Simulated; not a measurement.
Bond length: PBE against PBE0 for 6 species with Al–F bonds (Å; each level at its own relaxed geometries; where no basis is named, def2-TZVP; DFT functionals carry a dispersion term only where D3 is named).

```tsv
species	quantity	PBE
Al2(mu-H)2F4, singlet	mean Al–F bond	1.652
AlF2(OH), singlet	mean Al–F bond	1.654
Al(Me)F2, singlet	mean Al–F bond	1.663
AlF3, singlet	mean Al–F bond	1.647
[Al(Me)F]+ (SMILES [CH3][Al+][F]), singlet	mean Al–F bond	1.620
AlF(OH)2, singlet	mean Al–F bond	1.660
```

### Question
In which direction, and by how much, should these PBE values differ from PBE0?

### Answer
Over these rows PBE lies above PBE0 in 6 and below it in 0. Mean signed difference +0.018 Å (median +0.018), mean absolute 0.018 Å. Range: +0.018 (Al2(mu-H)2F4, singlet) to +0.019 (Al(Me)F2, singlet); nearest: Al2(mu-H)2F4, singlet; AlF2(OH), singlet; AlF3, singlet; AlF(OH)2, singlet.

| species | quantity | PBE | PBE0 | PBE − PBE0 |
|---|---|---|---|---|
| Al2(mu-H)2F4, singlet | mean Al–F bond | 1.652 | 1.633 | +0.018 |
| AlF2(OH), singlet | mean Al–F bond | 1.654 | 1.636 | +0.018 |
| Al(Me)F2, singlet | mean Al–F bond | 1.663 | 1.644 | +0.019 |
| AlF3, singlet | mean Al–F bond | 1.647 | 1.629 | +0.018 |
| [Al(Me)F]+ (SMILES [CH3][Al+][F]), singlet | mean Al–F bond | 1.620 | 1.601 | +0.019 |
| AlF(OH)2, singlet | mean Al–F bond | 1.660 | 1.642 | +0.018 |

PBE0 is itself an approximate functional, so these are differences between two approximations. How the rows were picked: each rests on the lowest structure that PBE0 found for a species, here main-group singlets alone whose bonds of this kind lie within 0.06 Å of each other, and only if it has the bonds drawn (isomer and cluster sets apart). 7 such values of this class stand on points that pass the checks (modes over 15 cm⁻¹, clear bonding, no singlet with degenerate open orbitals and, where defined, T1 under 0.022 for singlets or 0.03 for open shells and <S²> within 0.1 of the pure value); species with a large T1 in CCSD(T) are not taken. For 6 of them PBE reaches like points (same bonds, angles within 12°, torsions within 30°, angle sums at three-coordinate atoms within 8°) that pass too; the other 1 are left out, so the spread may be understated. All of them are shown. Differences are taken before rounding.
